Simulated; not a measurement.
**C₃H₆OS with the probe HF: a probe moved round a molecule**

How does the energy of C₃H₆OS (SMILES CCSC=O) with the probe HF change over two coordinates at once? A grid of runs gives the map.

The runs use an electronic-structure code; RKS PBE0-D4/def2-SVPD.

**1. Starting geometry**

SMILES `CCSC=O`, 11 atoms, charge 0, spin multiplicity 1.

Atoms are counted from 1 here; the program's logs count them from 0.

Bond lengths: C1–C2 1.525 Å, C1–H6 1.108 Å, C1–H7 1.106 Å, C1–H8 1.105 Å, C2–S3 1.833 Å, C2–H9 1.107 Å, C2–H10 1.107 Å, S3–C4 1.779 Å, C4–O5 1.216 Å, C4–H11 1.122 Å. Angles: C2–C1–H6 109.6°, C2–C1–H7 111.6°, C2–C1–H8 110.9°, H6–C1–H7 108.1°, H6–C1–H8 107.9°, H7–C1–H8 108.6°, C1–C2–S3 113.4°, C1–C2–H9 112.1°, C1–C2–H10 111.3°, S3–C2–H9 105.0°, S3–C2–H10 106.3°, H9–C2–H10 108.4°, C2–S3–C4 99.8°, S3–C4–O5 125.9°, S3–C4–H11 110.5°, O5–C4–H11 123.6°.

As a file:

```xyz
11

C     0.0943   -0.2027    1.4546
C     0.5145    0.6995    0.2997
S     1.0413   -0.2267   -1.1913
C    -0.5453   -0.5134   -1.9442
O    -1.6173   -0.1367   -1.5119
H    -0.1902    0.4190    2.3271
H     0.9150   -0.8760    1.7649
H    -0.7807   -0.8174    1.1761
H     1.3803    1.3364    0.5628
H    -0.3176    1.3561   -0.0210
H    -0.4291   -1.0948   -2.8962
```

This geometry comes from a loose relaxation at PBE in a small basis, which is not shown.

**2. The minimum at this level**

File input.yaml:

```yaml
crystal:
  periodic: [false, false, false]
  atoms:
    - { symbol: C, position_ang: [0.094334, -0.202682, 1.454634] }
    - { symbol: C, position_ang: [0.514483, 0.699505, 0.299725] }
    - { symbol: S, position_ang: [1.041336, -0.226696, -1.191279] }
    - { symbol: C, position_ang: [-0.545289, -0.513447, -1.944212] }
    - { symbol: O, position_ang: [-1.617343, -0.136685, -1.511854] }
    - { symbol: H, position_ang: [-0.19016, 0.41897, 2.327134] }
    - { symbol: H, position_ang: [0.915045, -0.875976, 1.764925] }
    - { symbol: H, position_ang: [-0.780728, -0.817399, 1.176111] }
    - { symbol: H, position_ang: [1.380261, 1.336358, 0.562792] }
    - { symbol: H, position_ang: [-0.317558, 1.356091, -0.021036] }
    - { symbol: H, position_ang: [-0.429081, -1.09484, -2.89624] }
basis:
  gaussian: { orbitals: def2-SVPD }
hamiltonian:
  xc: pbe0
  dispersion: d4
output:
  forces: true
relax:
  f_tol: 0.003
  max_steps: 120
```

The run is started by

```bash
$ dft run input.yaml --threads 1 --pin off --max-ram 2560MiB --backend cpu --events-out ev --progress --plain --runs-dir out
```

Output:

```text
Warning: RAYON_NUM_THREADS=1 ignored (pool sized by the plan → 1); use --threads N
The last accepted step is kept in <dir> (removed where the run ends without a failure and the disk answers)
Engine: dft, aarch64-unknown-linux-gnu
Functional definition: PBE0
  parameter a = 0.25
  parameter kappa = 0.804
  parameter beta = 0.06672455060314922
  exchange = (1 - a)*pbe_x(kappa = kappa, mu = beta*pi^2/3) + a*exact_x
  correlation = pbe_c(beta = beta)
1351 factors; their error is unknown
mean field evaluation 1: about -16066.7164 eV, gradient 6.0e1 eV
mean field evaluation 2: about -16043.1886 eV, gradient 1.2e2 eV
mean field evaluation 4: about -16074.4837 eV, gradient 7.0e0 eV
mean field evaluation 8: about -16074.5864 eV, gradient 1.5e-1 eV
mean field evaluation 16: about -16074.6465 eV, gradient 2.3e-4 eV
mean field -16074.64654482 eV, -590.7323647354 hartree, gradient 2.0e-5 eV, S^2 0.000000; 0 other end points of the search recorded, 0 dependent functions left out
the calculation of the forces begins
reference -16074.64658696 eV, -590.7323662841 hartree; 24, 24 occupied and 134, 134 virtual orbitals, 1351 factors
relax step   1: F+E_penalty+E_count = -16074.83816007 eV  Δ(F+E_penalty+E_count) = +0.000e0 eV  max|allowed force component| = 1.185e0 eV/Å  Δτ_max = 0.0000 Å  (30 SCF iters, accepted)
these checks for a lower state are left out or cut short: starts, cluster_reference, orbital_swaps, neighbouring_geometries, increment
1351 factors; their error is unknown
mean field -16074.66859665 eV, -590.7331751250 hartree, gradient 1.7e-5 eV, S^2 0.000000; 0 other end points of the search recorded, 0 dependent functions left out
the calculation of the forces begins
reference -16074.66863864 eV, -590.7331766682 hartree; 24, 24 occupied and 134, 134 virtual orbitals, 1351 factors
relax step   2: F+E_penalty+E_count = -16074.86112852 eV  Δ(F+E_penalty+E_count) = -2.297e-2 eV  max|allowed force component| = 2.080e-1 eV/Å  Δτ_max = 0.0245 Å  (33 SCF iters, accepted)
these checks for a lower state are left out or cut short: starts, cluster_reference, orbital_swaps, neighbouring_geometries, increment
1351 factors; their error is unknown
mean field evaluation 32: about -16074.6687 eV, gradient 1.8e-5 eV
mean field -16074.66872789 eV, -590.7331799483 hartree, gradient 1.8e-5 eV, S^2 0.000000; 0 other end points of the search recorded, 0 dependent functions left out
the calculation of the forces begins
reference -16074.66876981 eV, -590.7331814886 hartree; 24, 24 occupied and 134, 134 virtual orbitals, 1351 factors
relax step   3: F+E_penalty+E_count = -16074.86160440 eV  Δ(F+E_penalty+E_count) = -4.759e-4 eV  max|allowed force component| = 1.894e-1 eV/Å  Δτ_max = 0.0200 Å  (33 SCF iters, accepted)
these checks for a lower state are left out or cut short: starts, cluster_reference, orbital_swaps, neighbouring_geometries, increment
1351 factors; their error is unknown
mean field -16074.66877744 eV, -590.7331817690 hartree, gradient 1.8e-5 eV, S^2 0.000000; 0 other end points of the search recorded, 0 dependent functions left out
the calculation of the forces begins
reference -16074.66881932 eV, -590.7331833082 hartree; 24, 24 occupied and 134, 134 virtual orbitals, 1351 factors
relax step   4: F+E_penalty+E_count = -16074.86194242 eV  Δ(F+E_penalty+E_count) = -3.380e-4 eV  max|allowed force component| = 2.050e-1 eV/Å  Δτ_max = 0.0210 Å  (32 SCF iters, accepted)
these checks for a lower state are left out or cut short: starts, cluster_reference, orbital_swaps, neighbouring_geometries, increment
1351 factors; their error is unknown
mean field -16074.67040674 eV, -590.7332416446 hartree, gradient 1.7e-5 eV, S^2 0.000000; 0 other end points of the search recorded, 0 dependent functions left out
the calculation of the forces begins
reference -16074.67044866 eV, -590.7332431852 hartree; 24, 24 occupied and 134, 134 virtual orbitals, 1351 factors
relax step   5: F+E_penalty+E_count = -16074.86334290 eV  Δ(F+E_penalty+E_count) = -1.400e-3 eV  max|allowed force component| = 4.009e-2 eV/Å  Δτ_max = 0.0091 Å  (33 SCF iters, accepted)
these checks for a lower state are left out or cut short: starts, cluster_reference, orbital_swaps, neighbouring_geometries, increment
1351 factors; their error is unknown
mean field -16074.67039337 eV, -590.7332411535 hartree, gradient 1.7e-5 eV, S^2 0.000000; 0 other end points of the search recorded, 0 dependent functions left out
the calculation of the forces begins
reference -16074.67043529 eV, -590.7332426940 hartree; 24, 24 occupied and 134, 134 virtual orbitals, 1351 factors
relax step   6: F+E_penalty+E_count = -16074.86339002 eV  Δ(F+E_penalty+E_count) = -4.712e-5 eV  max|allowed force component| = 3.131e-2 eV/Å  Δτ_max = 0.0053 Å  (34 SCF iters, accepted)
these checks for a lower state are left out or cut short: starts, cluster_reference, orbital_swaps, neighbouring_geometries, increment
1351 factors; their error is unknown
mean field -16074.67031956 eV, -590.7332384408 hartree, gradient 1.7e-5 eV, S^2 0.000000; 0 other end points of the search recorded, 0 dependent functions left out
the calculation of the forces begins
reference -16074.67036146 eV, -590.7332399808 hartree; 24, 24 occupied and 134, 134 virtual orbitals, 1351 factors
relax step   7: F+E_penalty+E_count = -16074.86343540 eV  Δ(F+E_penalty+E_count) = -4.538e-5 eV  max|allowed force component| = 9.358e-3 eV/Å  Δτ_max = 0.0114 Å  (33 SCF iters, accepted)
these checks for a lower state are left out or cut short: starts, cluster_reference, orbital_swaps, neighbouring_geometries, increment
1351 factors; their error is unknown
mean field evaluation 64: about -16074.6702 eV, gradient 2.4e-1 eV
mean field -16074.67031052 eV, -590.7332381086 hartree, gradient 1.7e-5 eV, S^2 0.000000; 0 other end points of the search recorded, 0 dependent functions left out
the calculation of the forces begins
reference -16074.67035242 eV, -590.7332396484 hartree; 24, 24 occupied and 134, 134 virtual orbitals, 1351 factors
relax step   8: F+E_penalty+E_count = -16074.86344392 eV  Δ(F+E_penalty+E_count) = -8.520e-6 eV  max|allowed force component| = 7.319e-3 eV/Å  Δτ_max = 0.0045 Å  (34 SCF iters, accepted)
these checks for a lower state are left out or cut short: starts, cluster_reference, orbital_swaps, neighbouring_geometries, increment
1351 factors; their error is unknown
mean field -16074.67030329 eV, -590.7332378432 hartree, gradient 2.2e-5 eV, S^2 0.000000; 0 other end points of the search recorded, 0 dependent functions left out
the calculation of the forces begins
reference -16074.67034520 eV, -590.7332393831 hartree; 24, 24 occupied and 134, 134 virtual orbitals, 1351 factors
relax step   9: F+E_penalty+E_count = -16074.86344837 eV  Δ(F+E_penalty+E_count) = -4.447e-6 eV  max|allowed force component| = 9.985e-4 eV/Å  Δτ_max = 0.0007 Å  (24 SCF iters, accepted)
1351 factors; their error is unknown
mean field -16074.67030329 eV, -590.7332378432 hartree, gradient 2.1e-5 eV, S^2 0.000000; 1 other end points of the search recorded, 0 dependent functions left out
the calculation of the forces begins
reference -16074.67034520 eV, -590.7332393831 hartree; 24, 24 occupied and 134, 134 virtual orbitals, 1351 factors
Total energy: -16074.86349027 eV, -590.7403373337 hartree
Atom 0 at     0.085831    -0.200238     1.432084 Å, force    -0.000080     0.000545     0.000558 eV/Å
Atom 1 at     0.516182     0.705409     0.295015 Å, force     0.000117    -0.000451    -0.000616 eV/Å
Atom 2 at     1.035013    -0.202117    -1.190226 Å, force    -0.000647     0.000583     0.000186 eV/Å
Atom 3 at    -0.537934    -0.519549    -1.915583 Å, force    -0.000036    -0.000405    -0.000999 eV/Å
Atom 4 at    -1.598322    -0.167131    -1.473176 Å, force     0.000900    -0.000247     0.000182 eV/Å
Atom 5 at    -0.193974     0.405304     2.306859 Å, force     0.000392    -0.000038     0.000254 eV/Å
Atom 6 at     0.894663    -0.880676     1.730865 Å, force     0.000058    -0.000442     0.000379 eV/Å
Atom 7 at    -0.785895    -0.800719     1.142937 Å, force    -0.000030     0.000182    -0.000175 eV/Å
Atom 8 at     1.380993     1.325272     0.568930 Å, force    -0.000112    -0.000181     0.000439 eV/Å
Atom 9 at    -0.299766     1.372940    -0.015314 Å, force    -0.000259     0.000021    -0.000616 eV/Å
Atom 10 at    -0.431490    -1.095295    -2.861690 Å, force    -0.000303     0.000433     0.000406 eV/Å
Dipole moment:     0.304732     0.031229     0.158820 e Å
```

It took 89 s on 1 thread of Arm Neoverse V2, shared host; peak memory 0.37 GiB.

Along the way:

| step | energy from step 1 (eV) | largest force component (eV/Å) |
| --- | --- | --- |
| 1 | 0.0000 | 1.1850 |
| 2 | -0.0230 | 0.2080 |
| 3 | -0.0234 | 0.1894 |
| 4 | -0.0238 | 0.2050 |
| 5 | -0.0252 | 0.0401 |
| 6 | -0.0252 | 0.0313 |
| 7 | -0.0253 | 0.0094 |
| 8 | -0.0253 | 0.0073 |
| 9 | -0.0253 | 0.0010 |

Distances of close pairs at the start and the end, largest changes first:

| bond | before (Å) | after (Å) | change (Å) |
| --- | --- | --- | --- |
| S3–C4 | 1.779 | 1.761 | -0.018 |
| C2–S3 | 1.833 | 1.816 | -0.016 |
| C4–O5 | 1.216 | 1.202 | -0.014 |
| C4–H11 | 1.122 | 1.113 | -0.009 |
| C1–C2 | 1.525 | 1.516 | -0.009 |
| C2–H10 | 1.107 | 1.099 | -0.008 |
| C1–H6 | 1.108 | 1.100 | -0.008 |
| C2–H9 | 1.107 | 1.099 | -0.008 |

**3. Reference run: HF, relaxed**

File input.yaml:

```yaml
crystal:
  periodic: [false, false, false]
  atoms:
    - { symbol: H, position_ang: [0.0, 0.0, 0.038757] }
    - { symbol: F, position_ang: [0.0, 0.0, 0.971243] }
basis:
  gaussian: { orbitals: def2-SVPD }
hamiltonian:
  xc: pbe0
  dispersion: d4
output:
  forces: true
relax:
  f_tol: 0.003
  max_steps: 120
```

The run is started by

```bash
$ dft run input.yaml --threads 1 --pin off --max-ram 2560MiB --backend cpu --events-out ev --progress --plain --runs-dir out
```

Output:

```text
Warning: RAYON_NUM_THREADS=1 ignored (pool sized by the plan → 1); use --threads N
[... 8 set-up lines as earlier in the session ...]
249 factors; their error is unknown
mean field evaluation 1: about -2727.3406 eV, gradient 3.0e1 eV
mean field evaluation 2: about -2725.7316 eV, gradient 4.5e1 eV
mean field evaluation 4: about -2728.6948 eV, gradient 1.4e-1 eV
mean field evaluation 8: about -2728.7203 eV, gradient 1.4e-2 eV
mean field -2728.72031238 eV, -100.2786218868 hartree, gradient 6.5e-5 eV, S^2 0.000000; 0 other end points of the search recorded, 0 dependent functions left out
the calculation of the forces begins
reference -2728.72033281 eV, -100.2786226377 hartree; 5, 5 occupied and 26, 26 virtual orbitals, 249 factors
relax step   1: F+E_penalty+E_count = -2728.72182975 eV  Δ(F+E_penalty+E_count) = +0.000e0 eV  max|allowed force component| = 7.118e-1 eV/Å  Δτ_max = 0.0000 Å  (20 SCF iters, accepted)
these checks for a lower state are left out or cut short: starts, cluster_reference, orbital_swaps, neighbouring_geometries, increment
249 factors; their error is unknown
mean field evaluation 16: about -2728.7245 eV, gradient 1.0e-1 eV
mean field -2728.72455712 eV, -100.2787778781 hartree, gradient 3.6e-6 eV, S^2 0.000000; 0 other end points of the search recorded, 0 dependent functions left out
the calculation of the forces begins
reference -2728.72457755 eV, -100.2787786290 hartree; 5, 5 occupied and 26, 26 virtual orbitals, 249 factors
relax step   2: F+E_penalty+E_count = -2728.72607130 eV  Δ(F+E_penalty+E_count) = -4.242e-3 eV  max|allowed force component| = 1.544e-1 eV/Å  Δτ_max = 0.0049 Å  (26 SCF iters, accepted)
these checks for a lower state are left out or cut short: starts, cluster_reference, orbital_swaps, neighbouring_geometries, increment
249 factors; their error is unknown
mean field -2728.72475683 eV, -100.2787852174 hartree, gradient 3.6e-6 eV, S^2 0.000000; 0 other end points of the search recorded, 0 dependent functions left out
the calculation of the forces begins
reference -2728.72477726 eV, -100.2787859684 hartree; 5, 5 occupied and 26, 26 virtual orbitals, 249 factors
relax step   3: F+E_penalty+E_count = -2728.72627014 eV  Δ(F+E_penalty+E_count) = -1.988e-4 eV  max|allowed force component| = 5.178e-3 eV/Å  Δτ_max = 0.0013 Å  (26 SCF iters, accepted)
these checks for a lower state are left out or cut short: starts, cluster_reference, orbital_swaps, neighbouring_geometries, increment
249 factors; their error is unknown
mean field evaluation 32: about -2728.7248 eV, gradient 6.9e-6 eV
mean field -2728.72475700 eV, -100.2787852237 hartree, gradient 7.0e-6 eV, S^2 0.000000; 0 other end points of the search recorded, 0 dependent functions left out
the calculation of the forces begins
reference -2728.72477743 eV, -100.2787859746 hartree; 5, 5 occupied and 26, 26 virtual orbitals, 249 factors
relax step   4: F+E_penalty+E_count = -2728.72627035 eV  Δ(F+E_penalty+E_count) = -2.057e-7 eV  max|allowed force component| = 1.372e-3 eV/Å  Δτ_max = 0.0001 Å  (15 SCF iters, accepted)
249 factors; their error is unknown
mean field -2728.72475700 eV, -100.2787852237 hartree, gradient 3.5e-5 eV, S^2 0.000000; 1 other end points of the search recorded, 0 dependent functions left out
the calculation of the forces begins
reference -2728.72477743 eV, -100.2787859746 hartree; 5, 5 occupied and 26, 26 virtual orbitals, 249 factors
Total energy: -2728.72629078 eV, -100.2788415891 hartree
Atom 0 at     0.000000     0.000000     0.044890 Å, force    -0.000000     0.000000     0.001370 eV/Å
Atom 1 at    -0.000000    -0.000000     0.965110 Å, force     0.000000     0.000000    -0.001370 eV/Å
Dipole moment:    -0.000000    -0.000000    -0.382161 e Å
```

It took 0.88 s on 1 thread of Arm Neoverse V2, shared host; peak memory 0.078 GiB.

The steps of the relaxation:

| step | energy from step 1 (eV) | largest force component (eV/Å) |
| --- | --- | --- |
| 1 | 0.0000 | 0.7118 |
| 2 | -0.0042 | 0.1544 |
| 3 | -0.0044 | 0.0052 |
| 4 | -0.0044 | 0.0014 |

The bond:

| bond | before (Å) | after (Å) | change (Å) |
| --- | --- | --- | --- |
| H1–F2 | 0.932 | 0.920 | -0.012 |

**4. The grid**

The probe is moved over a plane parallel to the molecule's main plane, 3.88 Å above it (x and y are the axes of that plane, centred on the molecule).

- x of the probe's H atom: 13 values from −3.90 to 3.90 Å
- y of the probe's H atom: 9 values from −2.60 to 2.60 Å

Nothing else is relaxed (molecule and probe rigid, the probe upright with H nearest the plane). Energies count from molecule and probe far apart, each relaxed in its own basis (no counterpoise correction). Points are written as (first, second).

The probe HF moves over a plane: parallel to the molecule's main plane, 3.88 Å above it. The molecule is turned into the frame of its main axes, as the inputs below show.

Below, 3 of the grid's runs; all are launched alike.

**5. Grid point (1.95 Å, 1.30 Å)**

File input.yaml:

```yaml
crystal:
  periodic: [false, false, false]
  atoms:
    - { symbol: C, position_ang: [-1.847497, 0.692914, -0.407687] }
    - { symbol: C, position_ang: [-1.158405, -0.21244, 0.594218] }
    - { symbol: S, position_ang: [0.101054, -1.286042, -0.154027] }
    - { symbol: C, position_ang: [1.457706, -0.16486, -0.213325] }
    - { symbol: O, position_ang: [1.447142, 0.970429, 0.180822] }
    - { symbol: H, position_ang: [-2.611643, 1.299586, 0.100478] }
    - { symbol: H, position_ang: [-2.341024, 0.11284, -1.199154] }
    - { symbol: H, position_ang: [-1.127208, 1.376727, -0.874241] }
    - { symbol: H, position_ang: [-1.865355, -0.897171, 1.082607] }
    - { symbol: H, position_ang: [-0.649477, 0.369553, 1.37521] }
    - { symbol: H, position_ang: [2.353098, -0.646444, -0.6653] }
    - { symbol: H, position_ang: [1.95, 1.3, 3.88] }
    - { symbol: F, position_ang: [1.95, 1.3, 4.800219] }
basis:
  gaussian: { orbitals: def2-SVPD }
hamiltonian:
  xc: pbe0
  dispersion: d4
output:
  forces: true
```

The run is started by

```bash
$ dft run input.yaml --threads 1 --pin off --max-ram 2560MiB --backend cpu --events-out ev --progress --plain --runs-dir out
```

Output:

```text
Warning: RAYON_NUM_THREADS=1 ignored (pool sized by the plan → 1); use --threads N
[... 7 set-up lines as earlier in the session ...]
1600 factors; their error is unknown
mean field evaluation 1: about -18794.1057 eV, gradient 6.7e1 eV
mean field evaluation 2: about -18771.6589 eV, gradient 1.2e2 eV
mean field evaluation 4: about -18803.2765 eV, gradient 7.0e0 eV
mean field evaluation 8: about -18803.3588 eV, gradient 1.5e-1 eV
mean field evaluation 16: about -18803.4446 eV, gradient 2.8e-4 eV
mean field -18803.44458047 eV, -691.0138428997 hartree, gradient 2.3e-5 eV, S^2 0.000000; 0 other end points of the search recorded, 0 dependent functions left out
the calculation of the forces begins
reference -18803.44463066 eV, -691.0138447441 hartree; 29, 29 occupied and 160, 160 virtual orbitals, 1600 factors
Total energy: -18803.64312435 eV, -691.0211392528 hartree
Atom 0 at    -1.847497     0.692914    -0.407687 Å, force     0.001677     0.006197    -0.000040 eV/Å
Atom 1 at    -1.158405    -0.212440     0.594218 Å, force    -0.008036    -0.006071    -0.005594 eV/Å
Atom 2 at     0.101054    -1.286042    -0.154027 Å, force     0.039699     0.030433    -0.000612 eV/Å
Atom 3 at     1.457706    -0.164860    -0.213325 Å, force    -0.041841    -0.148123    -0.052148 eV/Å
Atom 4 at     1.447142     0.970429     0.180822 Å, force     0.022942     0.104848     0.105618 eV/Å
Atom 5 at    -2.611643     1.299586     0.100478 Å, force     0.001510    -0.004012    -0.000396 eV/Å
Atom 6 at    -2.341024     0.112840    -1.199154 Å, force     0.002058     0.000614     0.004195 eV/Å
Atom 7 at    -1.127208     1.376727    -0.874241 Å, force    -0.002148     0.000719    -0.002994 eV/Å
Atom 8 at    -1.865355    -0.897171     1.082607 Å, force     0.005112     0.002461     0.002972 eV/Å
Atom 9 at    -0.649477     0.369553     1.375210 Å, force    -0.013549    -0.001022     0.001166 eV/Å
Atom 10 at     2.353098    -0.646444    -0.665300 Å, force    -0.004528     0.009439    -0.000767 eV/Å
Atom 11 at     1.950000     1.300000     3.880000 Å, force     0.008156     0.015546    -0.070951 eV/Å
Atom 12 at     1.950000     1.300000     4.800219 Å, force    -0.011051    -0.011031     0.019551 eV/Å
Dipole moment:    -0.301112    -0.231897    -0.433992 e Å
```

Wall time 14 s (1 thread of Arm Neoverse V2, shared host); peak memory 0.5 GiB.

That is −5.1 kJ/mol from the zero.

(Part 1 of 2 ends here.)
